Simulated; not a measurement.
System: sum formula H4Si2OCl2 (charge 0, singlet). 
Coordinates optimised at B3LYP-D3(BJ)/def2-TZVP:
```
O
Si 1 1.6098
Si 1 1.6526 2 146.99
H 2 1.4623 1 109.98 3 179.84
H 3 1.4760 1 107.23 2 179.37
H 3 1.4779 5 110.35 1 -119.12
H 3 1.4780 5 110.36 6 -121.74
Cl 2 2.0507 4 109.22 1 -120.76
Cl 2 2.0507 4 109.23 1 120.76
```
Charge 0, spin multiplicity 1.


Property: enthalpy of formation at 298 K (from the atomisation energy, B3LYP-D3(BJ)/def2-TZVP harmonic zero-point and thermal terms from the program, and the atoms' enthalpies of formation in the G2/97 table, which holds older values for B and Si; no spin-orbit terms, and no core term in the frozen-core levels), in eV. Cores are frozen in the correlated levels unless marked. Open shells are spin-unrestricted. No spin-orbit coupling. Non-relativistic. The coupled-cluster limit lacks core correlation, which all-electron functionals hold. CBS marks a two-point X^-3 extrapolation of the correlation energy; Hartree-Fock from the larger set.

```
level                               program  enthalpy of formation at 298 K (eV)
---------------------------  --------------  -----------------------------------
HF/STO-3G                           unnamed                                -3.36
HF/aug-cc-pV(Q+d)Z                  unnamed                                 0.09
BLYP-D4/def2-TZVPD          unnamed + dftd4                                -6.98
r2SCAN/def2-TZVPD                   unnamed                                -7.55
CAM-B3LYP-D3(BJ)/def2-TZVPD  unnamed + dftd3                                -7.46
B2PLYP-D4/def2-TZVPD        unnamed + dftd4                                -7.14
MP2/aug-cc-pV(T+d)Z                 unnamed                                -7.57
```

### Question
Predict the CCSD(T)/CBS(aug-cc-pV(T+d)Z,aug-cc-pV(Q+d)Z) result.

### Answer
-7.86 eV
